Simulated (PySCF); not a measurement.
# triplet AlH: levels of theory compared

We compute a comparison of 5 runs (UB3LYP/def2-SVP, UPBE0/def2-SVP, UMP2/def2-SVP, NEVPT2(4,5)/def2-SVP, UCCSD(T)/def2-SVP) of triplet AlH. The job is set up through a Python script.

The results are computed with PySCF 2.14.0.

10 further runs of the same task are left out: 10 set aside as unsound or not needed.

## (1) The system as given

AlH has 2 atoms, charge 0, and is taken as a triplet. As SMILES of the parent species, `[AlH]`. The shape is that of a PBE0-D4/def2-TZVP optimisation. That shape belongs to the parent species and isn't relaxed for this state.

Bond lengths: Al1–H2 1.665 Å.

## (2) A single-point energy at UB3LYP/def2-SVP (run 1)

File input.py:

```python
from pyscf import gto, dft

mol = gto.Mole()
mol.atom = [
    ('Al', (-0.000000, 0.000000, -0.025640)),
    ('H', (0.000000, -0.000000, 1.639110)),
]
mol.verbose = 3
mol.basis = 'def2-svp'
mol.spin = 2
mol.max_memory = 1860
mol.build()

mf = dft.UKS(mol)
mf.xc = 'b3lyp'
mf.conv_tol = 1e-10
mf.grids.level = 5
mf.kernel()
if not mf.converged:
    mf = mf.newton().run(mf.mo_coeff, mf.mo_occ)

etot = mf.e_tot
print('E = %.10f Eh' % etot)
```

Run with:

```bash
$ OMP_NUM_THREADS=1 python input.py
```

The log of the run:

```text
WARN: HOMO -0.0755657894838509 >= LUMO -0.199972637582917

WARN: HOMO -0.155987810143571 >= LUMO -0.163488610637332

WARN: HOMO -0.144073856147064 >= LUMO -0.15098637877243

WARN: HOMO -0.143403659681961 >= LUMO -0.146030502677432

WARN: HOMO -0.143964411731568 >= LUMO -0.14617184343146

WARN: HOMO -0.143992828953768 >= LUMO -0.146161789841978

WARN: HOMO -0.144004296897353 >= LUMO -0.14614736429612

WARN: HOMO -0.144006302189793 >= LUMO -0.146146328696856

WARN: HOMO -0.144007373545595 >= LUMO -0.146147075630809

WARN: HOMO -0.144007211581586 >= LUMO -0.146146861928083

converged SCF energy = -242.849164039915  <S^2> = 2.0039227  2S+1 = 3.002614
E = -242.8491640399 Eh
```

Run time: 2.3 s. Hardware: 1 thread of Arm Neoverse V2, shared host; peak memory 0.19 GiB.

## (3) A single-point energy at UPBE0/def2-SVP (run 2)

File input.py:

```python
from pyscf import gto, dft

mol = gto.Mole()
mol.atom = [
    ('Al', (-0.000000, 0.000000, -0.025640)),
    ('H', (0.000000, -0.000000, 1.639110)),
]
mol.basis = 'def2-svp'
mol.max_memory = 1860
mol.spin = 2
mol.verbose = 3
mol.build()

myscf = dft.UKS(mol, xc='pbe0')
myscf.conv_tol = 1e-10
myscf.grids.level = 5
myscf.kernel()
if not myscf.converged:
    myscf = myscf.newton().run(myscf.mo_coeff, myscf.mo_occ)

etot = myscf.e_tot
print('E = %.10f Eh' % etot)
```

Run with:

```bash
$ OMP_NUM_THREADS=1 python input.py
```

The log of the run:

```text
WARN: HOMO -0.072518752357737 >= LUMO -0.198342997112294

converged SCF energy = -242.712948699819  <S^2> = 2.0036838  2S+1 = 3.0024549
E = -242.7129486998 Eh
```

It took 2.1 s on 1 thread of Arm Neoverse V2, shared host; peak memory 0.18 GiB.

Runs 3 to 4 aren't shown in full; the table further down has their settings and results.

## (4) A single-point energy at UCCSD(T)/def2-SVP (run 5)

File input.py:

```python
from pyscf import gto, scf, cc

molecule = gto.Mole()
molecule.atom = [
    ('Al', (-0.000000, 0.000000, -0.025640)),
    ('H', (0.000000, -0.000000, 1.639110)),
]
molecule.spin = 2
molecule.basis = 'def2-svp'
molecule.max_memory = 1860
molecule.verbose = 3
molecule.build()

myscf = scf.UHF(molecule)
myscf.conv_tol = 1e-10
myscf.kernel()
if not myscf.converged:
    myscf = myscf.newton().run(myscf.mo_coeff, myscf.mo_occ)

mycc = cc.CCSD(myscf, frozen=5)
mycc.kernel()
e_t = mycc.ccsd_t()
e_final = mycc.e_tot + e_t
print('E = %.10f Eh' % e_final)
```

Run with:

```bash
$ OMP_NUM_THREADS=1 python input.py
```

The log of the run:

```text
WARN: HOMO 0.00896434533026778 >= LUMO -0.171832265265926

converged SCF energy = -242.328181803065  <S^2> = 2.0077111  2S+1 = 3.0051364
E(UCCSD) = -242.3750575870736  E_corr = -0.04687578400882354
UCCSD(T) correction = -0.000935542726077526
E = -242.3759931298 Eh
```

It took 0.82 s on 1 thread of Arm Neoverse V2, shared host; peak memory 0.11 GiB.

## (5) The series

| run | level | integration grid | frozen core orbitals | energy (Eh) | dipole moment (D) of the reference | HOMO energy (eV) | ⟨S²⟩ | wall time |
| --- | --- | --- | --- | --- | --- | --- | --- | --- |
| 1 | UB3LYP/def2-SVP | 5 | – | -242.849164 | 0.68 | -3.92 | 2.004 | 2.3 s |
| 2 | UPBE0/def2-SVP | 5 | – | -242.712949 | 0.69 | -4.25 | 2.004 | 2.1 s |
| 3 | UMP2/def2-SVP | – | 5 | -242.361709 | 1.14 | -6.44 | 2.008 | 0.85 s |
| 4 | NEVPT2(4,5)/def2-SVP | – | – | -242.373037 | 1.20 | – | – | 0.98 s |
| 5 | UCCSD(T)/def2-SVP | – | 5 | -242.375993 | 1.14 | -6.44 | 2.008 | 0.82 s |

## (6) Results

| quantity | value |
| --- | --- |
| run 5: total energy | -242.37599 Eh |
| run 5: dipole moment (Hartree–Fock density) | 1.14 D |
| run 5: HOMO energy (Hartree–Fock orbitals) (highest over α and β) | -6.44 eV |
| run 5: LUMO energy (Hartree–Fock orbitals) (lowest over α and β) | 0.00 eV |
| run 5: correlation energy (5 core orbitals frozen) | -47.8 mEh |
| run 5: (T) correction | -0.94 mEh |
| run 5: ⟨S²⟩ of the reference determinant | 2.008 |
| run 5: T1 diagnostic | 0.024 |

In words: Totals of different functionals can't be ranked against each other. All runs together took 7.1 s, the longest 2.3 s.
